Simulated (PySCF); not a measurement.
## Highest orbital energy against ionisation energy along the noble gases

Calculated with PySCF 2.14, no spin-orbit coupling. Each cell gives −ε(HOMO) / ΔSCF in eV; NIST values include spin-orbit coupling, (s) semi-empirical, (t) theoretical.

```
                         species              UHF              LDA              PBE             PBE0           r2SCAN  NIST (lowest levels)
He (x2c-TZVPPall, spin-free X2C)  24.950 / 23.449  15.396 / 24.283  15.634 / 24.449  18.136 / 24.438  16.457 / 24.611                24.587
Ne (x2c-TZVPPall, spin-free X2C)  23.088 / 19.653  13.377 / 22.136  13.134 / 21.598  15.852 / 21.410  13.842 / 21.449                21.565
Ar (x2c-TZVPPall, spin-free X2C)  16.019 / 14.556  10.261 / 15.962  10.126 / 15.667  11.866 / 15.694  10.627 / 15.749                15.760
Kr (x2c-TZVPPall, spin-free X2C)  14.217 / 13.057   9.362 / 14.338   9.202 / 14.031  10.710 / 14.080   9.630 / 14.163                14.000
Xe (x2c-TZVPPall, spin-free X2C)  12.435 / 11.543   8.392 / 12.694   8.221 / 12.384   9.534 / 12.458   8.625 / 12.506                12.130
Rn (x2c-TZVPPall, spin-free X2C)  11.618 / 10.773   7.902 / 11.940   7.710 / 11.621   8.927 / 11.682   8.060 / 11.682                10.748
```

Task: How far is −ε(HOMO) from ΔSCF on average for each method, and why?

Result: UHF 1.55 eV; LDA -6.11 eV; PBE -5.95 eV; PBE0 -4.12 eV; r2SCAN -5.49 eV. Hartree-Fock orbital energies lack relaxation and so exceed the ΔSCF value; semilocal functionals have convex E(N) from self-interaction, so their HOMO lies far too high; exact exchange moves hybrids part of the way back.
